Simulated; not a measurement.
**Diamond**

These are PBE (plane waves, PAW) values and carry that method's errors.

Settings: plane-wave cutoff 500 eV, 8×10×1 k mesh (along the axes of the cell as run), gaussian smearing 0.02 eV, scalar-relativistic PAW data made under PBE.

Cell: relaxed at this level.

```
Property                              Value
--------------------------------  ---------
surface energy of the (110) face  5.16 J/m²
```

The slab of 24 atoms is relaxed and unreconstructed.

Computed values are for the static lattice.

Computing time: roughly 6 core-minutes.

The program is a quantum-chemistry and plane-wave code.
